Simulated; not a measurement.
**Vertical ionisation energies of 7 species: errors by method**

Functionals in def2-QZVPP, HF, MP2 and coupled cluster extrapolated from def2-TZVPP and def2-QZVPP (exp(−7.88 √X), X^−2.97); geometries are PBE0/def2-TZVP minima. Wave-function levels freeze the cores; HF, MP2 and coupled cluster are restricted for singlets and unrestricted otherwise, Kohn–Sham unrestricted where that lies lower. The best estimate adds to that CCSD(T) limit the step from CCSD(T) to the highest level run in a smaller set (CCSDT(Q)/cc-pVDZ, CCSDT(Q)/cc-pVTZ, CCSDTQ/cc-pVDZ, CCSDTQ/cc-pVTZ). It lacks core correlation, which semilocal and hybrid functionals hold and which counts in their errors here, (a few kJ/mol in atomization energies of light atoms) is good to about 1 kcal/mol where the step is under 0.06 eV, as here, and is no measured value. An error is the level's value less this estimate. Energies are electronic, without zero-point terms. No spin–orbit coupling and no scalar relativity. CCSD(T)'s error is that step with its sign reversed, by construction, and steps from double-zeta sets run high. The species are chosen: bound, without strong static correlation by their natural occupations or amplitudes, in their lowest spin state as far as vertical gaps and like structures tell, with only the lowest ion state computed, and with a ladder that closes on the reference, so errors are smaller than for species at large; levels whose determinant breaks symmetry or spin markedly are left out.

```json
{"species": "AlBO, singlet (B–Al 2.246, B–O 1.207, angle at B 180°)", "quantity": "vertical ionisation to the doublet", "reference": "limit + step to CCSDTQ and CCSDT(Q)/cc-pVDZ", "value (eV)": "9.003", "error MP2": "-0.149", "error CCSD(T)": "0.017", "error PBE": "-0.233", "error BLYP": "-0.283", "error r2SCAN": "-0.307", "error PBE0": "-0.149", "error B3LYP": "-0.046"}
{"species": "H2S, singlet (S–H 1.341, angle at S 92°)", "quantity": "vertical ionisation to the doublet", "reference": "limit + step to CCSDTQ and CCSDT(Q)/cc-pVTZ", "value (eV)": "10.508", "error MP2": "0.007", "error CCSD(T)": "0.000", "error PBE": "-0.130", "error BLYP": "-0.230", "error r2SCAN": "-0.184", "error PBE0": "-0.156", "error B3LYP": "-0.076"}
{"species": "NO, doublet Π (N–O 1.140)", "quantity": "vertical ionisation to the singlet", "reference": "limit + step to CCSDTQ/cc-pVDZ", "value (eV)": "9.561", "error MP2": "-0.451", "error CCSD(T)": "0.016", "error PBE": "0.213", "error BLYP": "0.197", "error r2SCAN": "0.430", "error PBE0": "0.499", "error B3LYP": "0.579"}
{"species": "HF, singlet (F–H 0.920)", "quantity": "vertical ionisation to the doublet", "reference": "limit + step to CCSDT(Q)/cc-pVTZ", "value (eV)": "16.266", "error MP2": "0.228", "error CCSD(T)": "0.001", "error PBE": "0.018", "error BLYP": "0.005", "error r2SCAN": "-0.200", "error PBE0": "-0.201", "error B3LYP": "0.027"}
{"species": "HB–CH2, singlet (B–C 1.374, B–H 1.175, C–H 1.086, angles at C 115/123°, angles at B 180°)", "quantity": "vertical ionisation to the doublet", "reference": "limit + step to CCSDT(Q)/cc-pVTZ", "value (eV)": "9.456", "error MP2": "-0.011", "error CCSD(T)": "-0.007", "error PBE": "-0.049", "error BLYP": "-0.156", "error r2SCAN": "-0.230", "error PBE0": "-0.195", "error B3LYP": "-0.096"}
{"species": "HB–NH2, doublet (B–N 1.374, B–H 1.195, N–H 1.007/1.011, angles at N 113/123/124°, angles at B 125°)", "quantity": "vertical ionisation to the singlet", "reference": "limit + step to CCSDT(Q)/cc-pVDZ", "value (eV)": "8.051", "error MP2": "-0.034", "error CCSD(T)": "0.001", "error PBE": "0.058", "error BLYP": "-0.084", "error r2SCAN": "0.186", "error PBE0": "0.122", "error B3LYP": "0.111"}
{"species": "HO2, doublet (O–O 1.309, O–H 0.975, angle at O 106°)", "quantity": "vertical ionisation to the triplet", "reference": "limit + step to CCSDT(Q) and CCSDTQ/cc-pVDZ", "value (eV)": "11.541", "error MP2": "0.188", "error CCSD(T)": "0.015", "error PBE": "-0.206", "error BLYP": "-0.223", "error r2SCAN": "-0.249", "error PBE0": "-0.085", "error B3LYP": "0.055"}
```

```csv
level,mean absolute error (eV),mean signed error,largest error
CCSD(T),0.008,0.006,0.017 (AlBO)
PBE,0.130,-0.047,-0.233 (AlBO)
B3LYP,0.141,0.079,0.579 (NO)
MP2,0.153,-0.032,-0.451 (NO)
BLYP,0.168,-0.111,-0.283 (AlBO)
PBE0,0.201,-0.024,0.499 (NO)
r2SCAN,0.255,-0.079,0.430 (NO)
```

Run times: 126 timed runs behind this (inputs of 2 to 5 atoms) needed 0.27 to 71 s of wall time each (median 3.6 s), on 1 to 4 threads of various AMD EPYC and Arm Neoverse processors, plus one NVIDIA H100 GPU for 13 of the runs. For example: CCSD(T)/cc-pVDZ (8 runs, 2 to 5 atoms), 0.49 to 8 s each on one thread; PBE/def2-QZVPP (14 runs, 2 to 5 atoms), 0.36 to 10 s each on one thread; BLYP/def2-QZVPP (14 runs, 2 to 5 atoms), 0.42 to 20 s each on one thread; r2SCAN/def2-QZVPP (14 runs, 2 to 5 atoms), 0.84 to 20 s each on one thread; CCSDT(Q)/cc-pVTZ (5 runs, 2 to 5 atoms), 3.6 to 52 s each on 1 to 2 threads, plus one NVIDIA H100 GPU for 3 of the runs; CCSDTQ/cc-pVDZ (4 runs, 2 to 3 atoms), 3.3 to 71 s each on one NVIDIA H100 GPU, with 2 threads. Launch command of the longest: `dft run in.yaml --threads 2 --pin off --events-out ev --progress --plain --max-ram 16896MiB --backend cuda --devices 0, --max-vram 18GiB`. This isn't a like-for-like benchmark. The hosts and some GPUs were shared, and the program was a development build.
